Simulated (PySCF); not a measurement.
## Redox energetics: N,N-dimethylformamide

Molecule: N,N-dimethylformamide, `CN(C)C=O` (C3H7NO). Coordinates in Å; atoms count from 1 in this order:
```
C     1.3427    0.1288    0.1926
N    -0.0734    0.1293   -0.0574
C    -0.8082   -1.0805    0.2115
C    -0.7137    1.2262   -0.5396
O    -1.8997    1.3051   -0.7787
H     1.7639    1.1132   -0.0562
H     1.5609   -0.0820    1.2536
H     1.8567   -0.6317   -0.4201
H    -1.8631   -0.9084   -0.0357
H    -0.4250   -1.9160   -0.3984
H    -0.7265   -1.3613    1.2751
H    -0.0144    2.0807   -0.7001
```

Computed at ωB97X-D3(BJ)/ma-def2-TZVP // PBE0-D3(BJ)/ma-def2-SVP with PySCF (density fitting, grid level 2). The prefix ma- adds one diffuse s and one diffuse p function on all atoms but H. Thermal corrections: PBE0-D3(BJ)/ma-def2-SVP frequencies, unscaled, ideal gas at 298.15 K and 1 bar, quasi-RRHO entropy.

Frontier levels of the parent: HOMO -9.55 eV, LUMO 0.96 eV.

Oxidation to the radical cation:
- Vertical ionisation energy (electronic): 9.39 eV
- Adiabatic ionisation energy (with zero-point energy): 9.14 eV
- Adiabatic, electronic part: 9.22 eV
- Vertical gap at the product's structure: 8.96 eV
- Inner reorganisation energy (four-point): 428 meV
- Relaxation of product / of parent: 174 / 254 meV
- ⟨S²⟩ of the product: 0.768
- Largest spin populations: N2 0.74, O5 0.24, C4 -0.14
- Largest changes of atomic charge: N2 0.30, O5 0.25, H (on C3) 0.09, H (on C1) 0.08
- Distances that move most (Å): N2–C4 1.359 → 1.440; C4–O5 1.212 → 1.191; N2–C3 1.441 → 1.430; C1–N2 1.438 → 1.429
- Potential in acetonitrile: 6.66 V absolute, 2.12 V against Fc+/Fc computed at 4.54 V (solvation -30 → -266 kJ/mol)

Reduction to the radical anion:
- Vertical electron affinity (electronic): -0.83 eV
- Adiabatic electron affinity (with zero-point energy): -0.79 eV
- Adiabatic, electronic part: -0.83 eV
- Vertical gap at the product's structure: -0.82 eV
- ⟨S²⟩ of the product: 0.750
- Largest spin populations: C1 0.34, H (on C1) 0.14, H (on C1) 0.14, C3 0.11
- Largest changes of atomic charge: C1 -0.32, H (on C1) -0.13, H (on C1) -0.13, C3 -0.10
- Distances that move most (Å): C4–O5 1.212 → 1.223; N2–C4 1.359 → 1.348
- Potential in acetonitrile: 0.34 V absolute, -4.20 V against Fc+/Fc computed at 4.54 V (solvation -30 → -138 kJ/mol)

Solvents are IEF-PCM continua (electrostatics only, gas-phase structures); absolute potentials refer to an electron at rest in vacuum. Fc+/Fc in acetonitrile, 4.54 V, is ωB97X-D3(BJ)/ma-def2-TZVP on PBE0-D3(BJ)/def2-SVP structures with GFN2-xTB thermal terms. Benchmark calculations put it near 5.0 V in acetonitrile and DMSO, so it is about 0.5 V low, and the value against it can read up to that much too high.

Measured values (NIST Chemistry WebBook, evaluated or the median of agreeing entries): vertical ionisation energy 9.20 eV (computed 9.39, difference 0.20); adiabatic ionisation energy 9.13 eV (computed 9.14, difference 0.01).

Known limits: the gas-phase radical anion comes out unbound at this level, so its gas-phase values hang on the basis; a negative vertical affinity means that the electron isn't bound at that structure, so the value and what is derived from it hang on the basis.

Differences come from unrounded values, so a last digit can differ from that of the printed terms.

Run time: the PySCF run behind this (12 atoms in its input) took 32 min (wall time) on one thread of Arm Neoverse V1, with a peak memory of 0.81 GiB. The host was shared with other jobs.
